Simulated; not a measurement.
Mulliken charges of `ClCC(Cl)(Cl)Cl` from r2SCAN/def2-TZVPP (PBE0-D4/def2-TZVP geometry).

| atom | x (Å) | y (Å) | z (Å) | charge (e) |
| --- | --- | --- | --- | --- |
| Cl1 | -0.884 | -1.533 | 1.256 | -0.128 |
| C2 | 0.331 | -0.667 | 0.319 | -0.039 |
| C3 | -0.198 | 0.607 | -0.323 | 0.207 |
| Cl4 | -1.504 | 0.253 | -1.455 | -0.073 |
| Cl5 | 1.170 | 1.316 | -1.210 | -0.088 |
| Cl6 | -0.756 | 1.750 | 0.899 | -0.073 |
| H7 | 1.151 | -0.401 | 0.984 | 0.096 |
| H8 | 0.689 | -1.326 | -0.470 | 0.096 |

Problem. By hand: the dipole of these point charges (1 e Å = 4.8032 D).

Solution. Σ q r = (0.298, -0.080, -0.044) e Å, of length 0.312 e Å = 1.50 D.

Problem. How does the dipole of the full density compare? (Estimate.)

Solution. The calculation gave: (0.278, -0.097, -0.026) e Å, 1.42 D; the point charges give 1.06 times that, at 5° from its direction.

Point charges leave out the atoms' own dipoles, such as those of lone pairs, and Mulliken's split depends on the basis, so the close match here is no proof of good charges.

Wall times of runs on this molecule (8 atoms): PBE0-D4/def2-TZVPP single point, 5 s; PBE0-D4/def2-TZVP relaxation, 43 s; PBE0-D4/def2-TZVP vibrational analysis, 3.3 min. They ran on 4 threads of Arm Neoverse V1. The hosts were shared, so the times are rough. The program was a development build.
